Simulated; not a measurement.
Chalcopyrite AgInSe2 was calculated with PBEsol (plane waves, PAW).

Run with plane-wave cutoff 520 eV, 8×8×8 k mesh, Fermi–Dirac smearing 0.01 eV, no spin polarisation, scalar-relativistic PAW data made under PBE.

Computed at the level's own relaxed cell.

Predict the lattice constant a and c axis length.


- lattice constant a: 6.062 Å
- c axis length: 11.879 Å

Note: the gap of the solid is closed in this run; this level leaves the solid without a gap, although one is measured.

Spin–orbit coupling is not included; it can open a gap where bands touch, and shift volumes and moduli.

It cost about 6 core-minutes (a rough figure) of CPU time.
